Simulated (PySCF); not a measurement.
Compound: C3H7NO2.
InChI=1S/C3H7NO2/c1-2-3-4(5)6/h2-3H2,1H3

Torsions of this conformer, `[CH3:1][CH2:2][CH2:3][N+:4](=[O:5])[O-:6]`: C1–C2–C3–N4 64°, C2–C3–N4–O5 34°.

The closed-shell ground state was solved at several levels (PySCF, density fitting, gas phase, non-relativistic). Geometry: PBE0-D3(BJ)/def2-SVP, one conformer, isolated molecule.

```
           level  basis functions  HOMO (eV)  LUMO (eV)  gap (eV)  dipole (D)
   PBE0/pcSseg-2              314      -8.64      -1.78      6.86        3.76
   PBE0/pcSseg-0               68      -8.57      -1.87      6.70        3.88
    PBE0/cc-pVDZ              119      -8.26      -1.36      6.90        3.46
PBE0/aug-cc-pVDZ              201      -8.62      -1.80      6.82        3.71
    PBE0/cc-pVTZ              278      -8.51      -1.60      6.91        3.56
```

Problem. What might PBE0/IGLO-III (280 basis functions) give for the same quantities?

Solution. HOMO -8.62 eV, LUMO -1.77 eV, gap 6.85 eV, dipole 3.69 D.

Problem. How much does the basis alone move the frontier levels among the 6 PBE0 rows (the withheld one included)?

Solution. The HOMO by 0.38 eV and the LUMO by 0.51 eV. By rising basis size (HOMO, LUMO in eV): pcSseg-0 -8.57, -1.87; cc-pVDZ -8.26, -1.36; aug-cc-pVDZ -8.62, -1.80; cc-pVTZ -8.51, -1.60; IGLO-III -8.62, -1.77; pcSseg-2 -8.64, -1.78.

Problem. How far do the dipole and the HOMO energy spread over the levels?

Solution. The dipole runs from 3.46 to 3.88 D (mean 3.68 D) and the HOMO from -8.64 to -8.26 eV.

Wall time of the runs with 13 atoms in the input: PBE0/pcSseg-0 NMR shielding, 4.9 s; PBE0/cc-pVDZ NMR shielding, 9 s; PBE0/aug-cc-pVDZ NMR shielding, 18 s; PBE0/IGLO-III NMR shielding, 27 s; PBE0/cc-pVTZ NMR shielding, 29 s; PBE0/pcSseg-2 NMR shielding, 37 s. They ran on one thread of AMD EPYC 7B13. The times give a sense of scale, and aren't a controlled comparison. The hosts were shared with other jobs, which can slow a run.
